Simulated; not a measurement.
# Work function of the (111) face of diamond-structure Ge at several levels of theory

No measured value is used here. The slabs are cut within a bilayer, so each surface atom keeps one bond and has three dangling bonds. This is not the usual, more stable (111) termination, which leaves one dangling bond per surface atom, and its work function may differ.

Question: Put these levels in order of the work function of the (111) face that they give for diamond-structure Ge, smallest first: LDA, PBE, PBEsol.

Answer: PBE (5.04 eV), PBEsol (5.15 eV), LDA (5.34 eV)

Computed faces are unreconstructed. Each level is taken at its own relaxed cell. The program's density-functional and Hartree–Fock values are scalar-relativistic unless marked +SOC, with PAW data made under PBE.
